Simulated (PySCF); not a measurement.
Consider 2-sulfanylacetonitrile, `N#CCS` (C2H3NS). Coordinates in Å; atoms count from 1 in this order:
```
N     1.9989   -1.1546   -0.0660
C     1.1262   -0.3953   -0.0345
C     0.0076    0.5326    0.0263
S    -1.5310   -0.1303   -0.6913
H     0.2462    1.4309   -0.5633
H    -0.1497    0.8569    1.0659
H    -1.6885   -1.1245    0.2090
```

These are calculated values, M06-2X/def2-TZVP in PySCF (grid level 3) at geometries from PBE0-D3(BJ)/def2-SVP. Thermal corrections: PBE0-D3(BJ)/def2-SVP frequencies, unscaled, ideal gas at 298.15 K and 1 bar, quasi-RRHO entropy.

(1) Rank these bonds by dissociation enthalpy, weakest first.
A. C3–S4
B. C3–H

Not ranked, since the method can't order them against a listed neighbour: S4–H (361 kJ/mol).

(2) For C3–H, what are ΔE (electronic) and ΔG(298 K) of the homolysis?

## Answers

(1) A (273 kJ/mol), B (360 kJ/mol).

(2) ΔE = 388 and ΔG = 324 kJ/mol, beside ΔH = 360 kJ/mol. The radicals are `N#C[CH]S` and H•.

Note: the order of C3–H and S4–H is undecided: the gaps lie inside the method's error (some 10 kJ/mol, one structure a species); radicals beside a multiple bond are drawn in one resonance form, and their spin spreads.

Time and hardware: the PySCF run behind this (7 atoms in its input) took 4.5 min of wall time on one thread of Arm Neoverse V1, with a peak memory of 0.55 GiB. The host was shared with other jobs, which can slow a run.
